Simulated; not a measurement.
## GaBGeH, doublet: reading a ladder of total energies

Geometry: a PBE0/def2-TZVP stationary point for this spin, not checked as a minimum.

```yaml
atoms:
  - { symbol: B, position_ang: [0.0000, 1.5272, 0.2996] }
  - { symbol: Ge, position_ang: [0.0000, -0.1624, 1.1793] }
  - { symbol: Ga, position_ang: [0.0000, -0.1058, -1.2732] }
  - { symbol: H, position_ang: [0.0000, 2.6383, -0.1305] }
```

Basis cc-pVDZ. Correlated methods freeze the noble-gas cores and the filled d shells of p-block atoms, which leaves 11 electrons in 44 orbitals. R marks a restricted (for open shells ROHF) determinant, U an unrestricted one. No spin–orbit coupling is included, and no scalar relativity.

Full CI isn't at hand for all of this; UCCSDT(Q) serves as the reference, and is uncertain by the last step of the cluster series or more.

UCCSD has a T1 diagnostic of 0.026 and a largest doubles amplitude of 0.10.

Runs differ by some tens of microhartree through their thresholds and, for an open shell, their frozen cores, so steps under 0.03 kcal/mol mean nothing.

Here the R and U totals at CCSDT(Q) differ by 0.15 kcal/mol, a measure of how far such totals hang on the determinant and its frozen core.

| level | total energy (hartree) |
| --- | --- |
| UHF | -4023.740830 |
| UMP2 | -4023.950297 |
| UCCSD | -4023.978438 |
| UCCSD(T) | -4023.993295 |
| UCCSDT | -4023.994767 |
| UCCSDT(Q) | -4023.996256 |

Question: What is the correlation energy at UCCSDT(Q), and what share of it do UMP2 and UCCSD recover?

Answer: E(corr) = -4023.996256 − (-4023.740830) = -0.255426 hartree = -6.950 eV. UMP2: -0.209467 / -0.255426 = 82.01 %. UCCSD: -0.237608 / -0.255426 = 93.02 %.

Question: By how many kcal/mol does UCCSD(T) miss UCCSDT(Q) (1 hartree = 627.509 kcal/mol), and which steps make up the rest?

Answer: -4023.993295 − (-4023.996256) = 0.002961 hartree = 1.86 kcal/mol. Steps: UCCSDT − UCCSD(T) = -0.92, UCCSDT(Q) − UCCSDT = -0.93 kcal/mol. Differences between like states or geometries often cancel part of this.

Timing: 106 timed runs behind this (inputs of 4 atoms; 1 unconverged or failed) lasted 3.1 s to 3.8 min of wall time each (median 17 s), on one thread of Intel Xeon at 2.6 GHz. For example: PBE0/cc-pVDZ (7 runs), 3.1 to 27 s each; PBE/cc-pVDZ (6 runs), 5.5 to 17 s each; CCSD(T)/cc-pVDZ (11 runs), 8 to 95 s each; CCSDT(Q)/cc-pVDZ (12 runs), 20 s to 3.8 min each. Launch command: `dft run in.yaml --threads 1 --pin off --events-out ev --progress --plain --max-ram 2393MiB`. Each time covers all that its run computed. The hosts were shared, so the times are rough. The program was a development build.
